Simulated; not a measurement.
A nudged elastic band was laid between two geometries of C$_{3}$H$_{5}$N (9 atoms, charge 0, multiplicity 1).

These are results of an electronic-structure code, RKS PBE/def2-mTZVP, not measurements.

```yaml
movable_images: 7
climbing_image: yes
spring: 5.0 eV/Å²
optimiser: quadratic models (default)
start_path: IDPP
force_threshold: 0.05 eV/Å
iteration_limit: 60
end_points: relaxed
```

Image 0:

```xyz
9
Properties=species:S:1:pos:R:3
C -0.376 1.046 0.046
C 0.329 -0.202 -0.414
C 0.416 -1.413 0.383
N -0.486 -1.536 -0.495
H -0.923 1.520 -0.784
H -1.097 0.825 0.847
H 0.345 1.784 0.433
H 1.042 -0.069 -1.236
H 0.838 -2.002 1.202
```

Image 8:

```xyz
9
Properties=species:S:1:pos:R:3
C -0.328 1.049 0.172
C 0.525 -0.146 -0.160
C 0.081 -1.519 0.009
N -0.007 -1.180 -1.207
H -1.395 0.784 0.199
H -0.056 1.465 1.156
H -0.195 1.849 -0.575
H 1.602 0.047 -0.236
H -0.138 -2.395 0.626
```

**Question.** What changes between the two ends?

**Answer.** No bond is made or broken. The dihedral H5–C1–C2–N4 goes from -83 to 38°. The two ends are copies of one structure, up to a mirror image or an exchange of like atoms.

**Question.** Give the energies along the band, and the barrier.

**Answer.** It converged. The highest image is number 4 of 0 to 8, 0.053 eV above the ends, which have the same energy within 2 meV. A vibrational analysis at the climbing image gives one clearly imaginary mode, 147i cm⁻¹: a first-order saddle point.

| image | path coordinate (Å) | energy (eV) | dihedral H5–C1–C2–N4 (°) |
| --- | --- | --- | --- |
| 0 | 0.00 | 0.000 | -83 |
| 1 | 0.38 | 0.008 | -68 |
| 2 | 0.77 | 0.027 | -53 |
| 3 | 1.15 | 0.045 | -38 |
| 4 | 1.54 | 0.053 | -23 |
| 5 | 1.92 | 0.045 | -8 |
| 6 | 2.29 | 0.027 | 7 |
| 7 | 2.67 | 0.008 | 23 |
| 8 | 3.05 | 0.000 | 38 |

**Question.** What is the geometry of the highest image?

**Answer.** 
```xyz
9
Properties=species:S:1:pos:R:3
C -0.318 1.054 0.146
C 0.485 -0.155 -0.286
C 0.165 -1.501 0.156
N -0.280 -1.313 -1.012
H -1.237 1.138 -0.454
H -0.618 1.003 1.204
H 0.259 1.980 0.006
H 1.483 0.036 -0.692
H 0.149 -2.288 0.916
```

**Question.** What are the harmonic wavenumbers there?

**Answer.** 147i, 380, 400, 659, 771, 873, 970, 1030, 1038, 1083, 1272, 1356, 1381, 1461, 1467, 1683, 2963, 3019, 3034, 3052, 3088 cm⁻¹.

The band took 4 iterations and of the order of 90 core-seconds.

Run time: 87 s on 1 thread of Arm Neoverse V1, with other jobs on the host, peak memory 0.15 GiB.
